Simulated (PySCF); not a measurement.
Structure problem from calculated spectra and properties.

Elements present: C, H and O. Monoisotopic mass: 73.0659 u (electron mass counted); charge -1.

* Rotational structure: rotational constants A, B, C: 4.787, 4.786, 4.560 GHz [GFN2-xTB]
* 13C NMR: chemical shifts (computed TMS as zero) by class: 77.7 (1 C), 39.6 (3 C) ppm [GIAO PBE0/pcSseg-1]
* NMR, other nuclei: isotropic shieldings of nuclei other than C and H, by class: 223 (1 O) ppm [GIAO PBE0/pcSseg-1]
* 1H NMR: chemical shifts (computed TMS as zero) by class: 0.75 (9 H) ppm [GIAO PBE0/pcSseg-1]
* Couplings: largest of the computed one-bond spin–spin couplings (means over like bonds): 13C–1H +126.7 (×9), 13C–13C +33.5 (×3), 17O–13C +33.1 Hz [B3LYP/pcJ-1, spin–dipole term left out]

Gas-phase values; electronic properties from PySCF, density fitting. Levels stand in brackets. Geometry: GFN2-xTB; no solvent, vibrations or thermal averaging. The HOMO energy is positive, so at this level the finite basis confines the outermost electrons. No diffuse functions stand in pcJ-1 and pcSseg-1, which bears on an anion's orbital energies. Each NMR value is the plain mean over a class of atoms that symmetry, rotation or inversion makes alike.

Question: Which formula fits the mass and the elements?

Answer: C4H9O (calculated 73.0659). No other formula that holds each of these elements comes within 0.0003 u with a fitting electron parity and a possible valence count.

Question: Give a SMILES that accounts for the data.

Answer: Numbering: `[CH3:1][C:2]([CH3:3])([CH3:4])[O-:5]`. 4 carbons fall into 2 classes; from least to most shielded: sp3 carbon bound to oxygen [C2] (77.7 ppm), methyl carbon [C1/C3/C4] (39.6 ppm, 3 C). All hydrogens form one class (0.75 ppm): methyl hydrogen. The other shieldings belong to: 223 ppm, alkoxide oxygen [O5]. The couplings run between: +126.7 Hz, methyl carbon [C1] and its hydrogen (with 8 like pairs); +33.5 Hz, methyl carbon [C1] and sp3 carbon bound to oxygen [C2] (with 2 like pairs); +33.1 Hz, alkoxide oxygen [O5] and sp3 carbon bound to oxygen [C2]. The optimised geometry has point group C3v and is an oblate symmetric top (the spread among constants that symmetry makes equal is optimisation noise). Structure: `CC(C)(C)[O-]`. The assignments are read from this structure; whether some other isomer fits the data as well wasn't checked.

Wall-clock times with 14 atoms in the input: PBE0/pcSseg-1 NMR shielding, 11 s; B3LYP/pcJ-1 indirect spin-spin coupling, 25 s. They ran on one thread (processor not recorded). The times give a sense of scale, and aren't a controlled comparison.
